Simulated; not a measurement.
in.yaml

```yaml
crystal:
  periodic: [false, false, false]
  atoms:
    - {symbol: C, position_ang: [0.000000, 0.000000, 1.853700]}
    - {symbol: Ga, position_ang: [0.000000, 0.000000, -0.102300]}
    - {symbol: O, position_ang: [0.000000, 0.000000, -1.751400]}
basis:
  gaussian: {orbitals: cc-pVDZ}
total_charge: 1
correlation: {method: fic_mrcisd_q, electrons: outside_noble_gas, active_space: {window: {electrons: 4, orbitals: 4}}}
accuracy: high
magnetization: {spin_polarized: true, initial_magnetization: 2}
```

```sh
$ dft run in.yaml --threads 1 --pin off --events-out ev --progress --plain --max-ram 2393MiB
```

(1) One thing in this input was set wrong on purpose, beside settings that are merely unusual. What is the gravest fault, and what does the program do?

Results:

(1) Active space on unrestricted orbitals. How the run ends: refused.
```
Error: invalid value for `correlation.active_space`: it starts from restricted Hartree–Fock orbitals; set hamiltonian.xc: hf without magnetization.spin_polarized
```

Timing: the calculation behind this (3 atoms in its input) lasted 0.03 s of wall time on one thread of Arm Neoverse V2. The host was shared, so the time is rough. The program was a development build.
